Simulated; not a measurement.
Results of r²SCAN (PAW) for hcp Ru.

Run with plane-wave cutoff 600 eV, 30×30×16 k mesh (along the axes of the cell as run), Fermi–Dirac smearing of width 0.064 eV, no spin polarisation, scalar-relativistic PAW data made under PBE.

Computed at the level's own relaxed cell.

Hill averages of the elastic tensor: K = 337.9 GPa, G = 210.1 GPa. Volume 13.495 Å³/atom, mean atomic mass 101.070 u.

### Question
Work out the density, the sound velocities of a polycrystal and the elastic Debye temperature, and Pugh's ratio at this level.

### Answer
ρ = 1.66054 × 101.070/13.495 = 12.437 g/cm³. v_l = √[(K + 4G/3)/ρ] = 7.049 km/s and v_t = √(G/ρ) = 4.110 km/s. The mean follows from 3/v_m³ = 1/v_l³ + 2/v_t³: v_m = 4.559 km/s. Θ_D = (ħ/k_B) v_m (6π²/V)^(1/3) = 76.38 K Å s/km × 4.559 × 1.6372 Å⁻¹ = 570 K, counting all atoms of the cell. K/G = 1.61, to be set beside Pugh's rough bound of 1.75 between brittle and ductile metals.
